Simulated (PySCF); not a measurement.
# One shape, several levels: CCl4 (carbon tetrachloride)

We compute a comparison of 5 runs (HF/STO-3G, HF/3-21G, B3LYP/6-31G*, MP2/def2-TZVP, CCSD(T)/6-31G*) of CCl4 (carbon tetrachloride). The job is set up through a Python script.

The results are computed with PySCF 2.14.0.

### 1 Starting point

The species is CCl4 (5 atoms), meant as a singlet with charge 0. SMILES: `ClC(Cl)(Cl)Cl`. The coordinates come from a PBE0-D4/def2-TZVP relaxation.

Bond lengths: Cl1–C2 1.763 Å, C2–Cl3 1.763 Å, C2–Cl4 1.763 Å, C2–Cl5 1.763 Å. Angles: Cl1–C2–Cl3 109.5°, Cl1–C2–Cl4 109.5°, Cl1–C2–Cl5 109.5°, Cl3–C2–Cl4 109.5°, Cl3–C2–Cl5 109.5°, Cl4–C2–Cl5 109.5°.

### 2 Energy and gradient at HF/STO-3G (run 1)

Input file input.py:

```python
from pyscf import gto

mol = gto.M(
    atom='''
Cl    -0.668000     0.146960     1.624600
C     -0.000030     0.000120    -0.000100
Cl     1.442040    -1.012680     0.047270
Cl    -1.198720    -0.733970    -1.063930
Cl     0.424690     1.599560    -0.607850
''',
    verbose=3,
    max_memory=1860,
    basis='sto-3g',
)

mf = mol.RHF()
mf.conv_tol = 1e-10
mf.kernel()
if not mf.converged:
    mf = mf.newton().run(mf.mo_coeff, mf.mo_occ)

energy = mf.e_tot
print(f'total energy: {energy:.8f} hartree')
grad = mf.nuc_grad_method().kernel()
mf.analyze()
```

Launch:

```console
$ OMP_NUM_THREADS=1 python input.py
```

The program printed:

```text
converged SCF energy = -1855.67010729061
total energy: -1855.67010729 hartree
--------------- RHF gradients ---------------
         x                y                z
0 Cl     0.0159948767    -0.0035577699    -0.0388702588
1 C    -0.0000403851    -0.0000210469     0.0000081842
2 Cl    -0.0345002912     0.0241896858    -0.0011011782
3 Cl     0.0286564777     0.0175082879     0.0254634641
4 Cl    -0.0101106782    -0.0381191569     0.0144997888
----------------------------------------------
**** MO energy ****
MO #1   energy= -103.789031176291  occ= 2
MO #2   energy= -103.789025483479  occ= 2
MO #3   energy= -103.789015927201  occ= 2
MO #4   energy= -103.789000829306  occ= 2
MO #5   energy= -11.3226522036723  occ= 2
MO #6   energy= -10.4671411682123  occ= 2
MO #7   energy= -10.4671342028127  occ= 2
MO #8   energy= -10.4671223839588  occ= 2
MO #9   energy= -10.4666210785312  occ= 2
MO #10  energy= -7.91161935226308  occ= 2
MO #11  energy= -7.9116123265061   occ= 2
MO #12  energy= -7.91160055410044  occ= 2
MO #13  energy= -7.91138838055063  occ= 2
MO #14  energy= -7.90531551631154  occ= 2
MO #15  energy= -7.90530969284631  occ= 2
MO #16  energy= -7.90530611918653  occ= 2
MO #17  energy= -7.90488470183546  occ= 2
MO #18  energy= -7.90487891387054  occ= 2
MO #19  energy= -7.90487493501008  occ= 2
MO #20  energy= -7.90473033695234  occ= 2
MO #21  energy= -7.90473002477757  occ= 2
MO #22  energy= -1.2573219735604   occ= 2
MO #23  energy= -1.07432313038944  occ= 2
MO #24  energy= -1.07431339843054  occ= 2
MO #25  energy= -1.07429627905141  occ= 2
MO #26  energy= -0.778912551679597 occ= 2
MO #27  energy= -0.622184646663412 occ= 2
MO #28  energy= -0.622170476994179 occ= 2
MO #29  energy= -0.622161478190705 occ= 2
MO #30  energy= -0.493855564325623 occ= 2
MO #31  energy= -0.493854969523406 occ= 2
MO #32  energy= -0.443516253861612 occ= 2
MO #33  energy= -0.443498975037932 occ= 2
MO #34  energy= -0.44348579729852  occ= 2
MO #35  energy= -0.435447908833064 occ= 2
MO #36  energy= -0.435437341733451 occ= 2
MO #37  energy= -0.435417974748502 occ= 2
MO #38  energy= 0.219129402698496  occ= 0
MO #39  energy= 0.295009731658984  occ= 0
MO #40  energy= 0.295032569357147  occ= 0
MO #41  energy= 0.295048221333372  occ= 0
 ** Mulliken atomic charges  **
charge of    0Cl =     -0.02558
charge of    1C =      0.10234
charge of    2Cl =     -0.02560
charge of    3Cl =     -0.02557
charge of    4Cl =     -0.02559
Dipole moment(X, Y, Z, Debye): -0.00023,  0.00055, -0.00046
```

Run time: 2.4 s. Hardware: 1 thread of Intel Xeon at 2.70GHz, shared host; peak memory 0.12 GiB.

### 3 Energy and gradient at HF/3-21G (run 2)

Input file job.py:

```python
from pyscf import gto

mol = gto.M(
    atom='''
Cl  -0.668000   0.146960   1.624600
C   -0.000030   0.000120  -0.000100
Cl   1.442040  -1.012680   0.047270
Cl  -1.198720  -0.733970  -1.063930
Cl   0.424690   1.599560  -0.607850
''',
    basis='3-21g',
    verbose=4,
    max_memory=1860,
)

mf = mol.RHF()
mf.conv_tol = 1e-10
mf.kernel()
if not mf.converged:
    mf = mf.newton().run(mf.mo_coeff, mf.mo_occ)

e_tot = mf.e_tot
print('Final energy', e_tot)
grad = mf.nuc_grad_method().kernel()
mf.analyze()
```

Launch:

```console
$ OMP_NUM_THREADS=1 python job.py
```

The program printed:

```text
PySCF version 2.14.0

[INPUT] num. atoms = 5
[INPUT] num. electrons = 74
[INPUT] charge = 0
[INPUT] spin (= nelec alpha-beta = 2S) = 0
[INPUT] symmetry False subgroup None
[INPUT] Mole.unit = angstrom
[INPUT] Symbol           X                Y                Z      unit          X                Y                Z       unit  Magmom
[INPUT]  1 Cl    -0.668000000000   0.146960000000   1.624600000000 AA   -1.262337051209   0.277714151266   3.070049061968 Bohr   0.0
[INPUT]  2 C     -0.000030000000   0.000120000000  -0.000100000000 AA   -0.000056691784   0.000226767135  -0.000188972612 Bohr   0.0
[INPUT]  3 Cl     1.442040000000  -1.012680000000   0.047270000000 AA    2.725060660668  -1.913687851825   0.089327353908 Bohr   0.0
[INPUT]  4 Cl    -1.198720000000  -0.733970000000  -1.063930000000 AA   -2.265252500039  -1.387002283647  -2.010536315709 Bohr   0.0
[INPUT]  5 Cl     0.424690000000   1.599560000000  -0.607850000000 AA    0.802547787842   3.022730319809  -1.148670024817 Bohr   0.0

[... 58 lines left out ...]
Total Energy =                       -1866.762085194711062
[... 7 lines left out ...]
MO #1   energy= -104.16036497952   occ= 2
[... 5 lines left out ...]
MO #7   energy= -10.5565154759939  occ= 2
[... 5 lines left out ...]
MO #13  energy= -8.0198503231766   occ= 2
[... 5 lines left out ...]
MO #19  energy= -8.01451775333409  occ= 2
[... 5 lines left out ...]
MO #25  energy= -1.15247475810273  occ= 2
[... 5 lines left out ...]
MO #31  energy= -0.544006992588246 occ= 2
[... 5 lines left out ...]
MO #37  energy= -0.476203744373692 occ= 2
[... 5 lines left out ...]
MO #43  energy= 0.641692959852371  occ= 0
[... 5 lines left out ...]
MO #49  energy= 0.759368742496019  occ= 0
[... 5 lines left out ...]
MO #55  energy= 0.954722849655502  occ= 0
[... 5 lines left out ...]
MO #61  energy= 1.97286396551303   occ= 0
[... 30 lines left out ...]
pop of  2 Cl 2pz          1.99995
pop of  2 Cl 3px          1.40817
pop of  2 Cl 3py          1.69368
pop of  2 Cl 3pz          1.97115
pop of  2 Cl 4px          0.00629
pop of  2 Cl 4py          0.00430
pop of  2 Cl 4pz          0.00237
pop of  3 Cl 1s           1.99999
pop of  3 Cl 2s           1.99983
pop of  3 Cl 3s           1.89540
pop of  3 Cl 4s           0.00683
pop of  3 Cl 2px          1.99990
pop of  3 Cl 2py          1.99993
pop of  3 Cl 2pz          1.99991
pop of  3 Cl 3px          1.58229
pop of  3 Cl 3py          1.82563
pop of  3 Cl 3pz          1.66505
pop of  3 Cl 4px          0.00508
pop of  3 Cl 4py          0.00338
pop of  3 Cl 4pz          0.00450
pop of  4 Cl 1s           1.99999
pop of  4 Cl 2s           1.99983
pop of  4 Cl 3s           1.89544
pop of  4 Cl 4s           0.00683
pop of  4 Cl 2px          1.99995
pop of  4 Cl 2py          1.99986
pop of  4 Cl 2pz          1.99994
pop of  4 Cl 3px          1.92286
pop of  4 Cl 3py          1.27845
pop of  4 Cl 3pz          1.87167
pop of  4 Cl 4px          0.00270
pop of  4 Cl 4py          0.00719
pop of  4 Cl 4pz          0.00306
 ** Mulliken atomic charges  **
charge of    0Cl =      0.01225
charge of    1C =     -0.04897
charge of    2Cl =      0.01222
charge of    3Cl =      0.01226
charge of    4Cl =      0.01223
Dipole moment(X, Y, Z, Debye): -0.00022,  0.00030, -0.00027
```

Run time: 2.8 s. Hardware: 1 thread of Intel Xeon at 2.70GHz, shared host; peak memory 0.13 GiB.

Runs 3 to 4 aren't shown in full; the table further down has their settings and results.

### 4 The energy at CCSD(T)/6-31G(d) (spherical functions) (run 5)

Input file input.py:

```python
from pyscf import gto, scf, cc

mol = gto.M(
    atom='''
Cl    -0.668000     0.146960     1.624600
C     -0.000030     0.000120    -0.000100
Cl     1.442040    -1.012680     0.047270
Cl    -1.198720    -0.733970    -1.063930
Cl     0.424690     1.599560    -0.607850
''',
    max_memory=1860,
    spin=0,
    basis='6-31g*',
    verbose=4,
)

mf = scf.RHF(mol)
mf.conv_tol = 1e-10
mf.kernel()
if not mf.converged:
    mf = mf.newton().run(mf.mo_coeff, mf.mo_occ)

mycc = cc.CCSD(mf, frozen=21)
mycc.kernel()
e_t = mycc.ccsd_t()
etot = mycc.e_tot + e_t
print('Final energy', etot)
dip = mf.dip_moment()
pop, q = mf.mulliken_pop()
```

Launch:

```console
$ OMP_NUM_THREADS=1 python input.py
```

The program printed:

```text
PySCF version 2.14.0

[INPUT] num. atoms = 5
[INPUT] num. electrons = 74
[INPUT] charge = 0
[INPUT] spin (= nelec alpha-beta = 2S) = 0
[INPUT] symmetry False subgroup None
[INPUT] Mole.unit = angstrom
[INPUT] Symbol           X                Y                Z      unit          X                Y                Z       unit  Magmom
[INPUT]  1 Cl    -0.668000000000   0.146960000000   1.624600000000 AA   -1.262337051209   0.277714151266   3.070049061968 Bohr   0.0
[INPUT]  2 C     -0.000030000000   0.000120000000  -0.000100000000 AA   -0.000056691784   0.000226767135  -0.000188972612 Bohr   0.0
[INPUT]  3 Cl     1.442040000000  -1.012680000000   0.047270000000 AA    2.725060660668  -1.913687851825   0.089327353908 Bohr   0.0
[INPUT]  4 Cl    -1.198720000000  -0.733970000000  -1.063930000000 AA   -2.265252500039  -1.387002283647  -2.010536315709 Bohr   0.0
[INPUT]  5 Cl     0.424690000000   1.599560000000  -0.607850000000 AA    0.802547787842   3.022730319809  -1.148670024817 Bohr   0.0

[... 44 lines left out ...]
converged SCF energy = -1875.73810485923
[... 12 lines left out ...]
Init t2, MP2 energy = -1876.39169767011  E_corr(MP2) -0.653592810879714
[... 12 lines left out ...]
CCSD converged
[... 2 lines left out ...]
Final energy -1876.4594924241958
Dipole moment(X, Y, Z, Debye): -0.00026,  0.00018, -0.00019
[... 53 lines left out ...]
pop of  3 Cl 3s           1.37872
pop of  3 Cl 4s           0.55999
pop of  3 Cl 2px          1.99310
pop of  3 Cl 2py          1.99430
pop of  3 Cl 2pz          1.99351
pop of  3 Cl 3px          1.12330
pop of  3 Cl 3py          1.25473
pop of  3 Cl 3pz          1.16802
pop of  3 Cl 4px          0.40821
pop of  3 Cl 4py          0.54548
pop of  3 Cl 4pz          0.45488
pop of  3 Cl 3dxy         0.00751
pop of  3 Cl 3dyz         0.00588
pop of  3 Cl 3dz^2        0.00244
pop of  3 Cl 3dxz         0.01383
pop of  3 Cl 3dx2-y2      0.00344
pop of  4 Cl 1s           1.99973
pop of  4 Cl 2s           1.99825
pop of  4 Cl 3s           1.37873
pop of  4 Cl 4s           0.55998
pop of  4 Cl 2px          1.99479
pop of  4 Cl 2py          1.99159
pop of  4 Cl 2pz          1.99453
pop of  4 Cl 3px          1.30725
pop of  4 Cl 3py          0.95914
pop of  4 Cl 3pz          1.27960
pop of  4 Cl 4px          0.60033
pop of  4 Cl 4py          0.23688
pop of  4 Cl 4pz          0.57145
pop of  4 Cl 3dxy         0.00614
pop of  4 Cl 3dyz         0.00941
pop of  4 Cl 3dz^2        0.00390
pop of  4 Cl 3dxz         0.00121
pop of  4 Cl 3dx2-y2      0.01244
 ** Mulliken atomic charges  **
charge of    0Cl =      0.09465
charge of    1C =     -0.37857
charge of    2Cl =      0.09462
charge of    3Cl =      0.09467
charge of    4Cl =      0.09464
```

Run time: 26 s. Hardware: 1 thread of Intel Xeon at 2.70GHz, shared host; peak memory 0.32 GiB.

### 5 Overview of the runs

| run | level | integration grid | frozen core orbitals | energy (Eh) | dipole moment (D) of the reference | HOMO energy (eV) | LUMO energy (eV) | wall time |
| --- | --- | --- | --- | --- | --- | --- | --- | --- |
| 1 | HF/STO-3G | – | – | -1855.670107 | 0.00 | -11.85 | 5.96 | 2.4 s |
| 2 | HF/3-21G | – | – | -1866.762085 | 0.00 | -12.96 | 2.38 | 2.8 s |
| 3 | B3LYP/6-31G* (spherical functions) | 5 | – | -1878.838474 | 0.00 | -8.77 | -1.72 | 40 s |
| 4 | MP2/def2-TZVP | – | 21 | -1876.799932 | 0.00 | -12.49 | 2.79 | 3.6 min |
| 5 | CCSD(T)/6-31G* (spherical functions) | – | 21 | -1876.459492 | 0.00 | -12.61 | 2.60 | 26 s |

### 6 Summary of results

| quantity | value |
| --- | --- |
| run 5: total energy | -1876.45949 Eh |
| run 5: dipole moment (Hartree–Fock density) | 0.00 D |
| run 5: HOMO energy (Hartree–Fock orbitals) | -12.61 eV |
| run 5: LUMO energy (Hartree–Fock orbitals) | 2.60 eV |
| run 5: HOMO–LUMO gap (Hartree–Fock orbitals) | 15.21 eV |
| run 5: correlation energy (21 core orbitals frozen) | -721.4 mEh |
| run 5: (T) correction | -22.25 mEh |
| run 5: T1 diagnostic | 0.009 |

**Reading.** Over runs 1, 2, 3 the HOMO–LUMO gap runs from 7.05 eV (B3LYP/6-31G*) to 17.81 eV (HF/STO-3G). The two ends differ in method and basis. In run 1 the basis is minimal, so the values are rough. All runs together took 4.7 min, the longest 3.6 min.
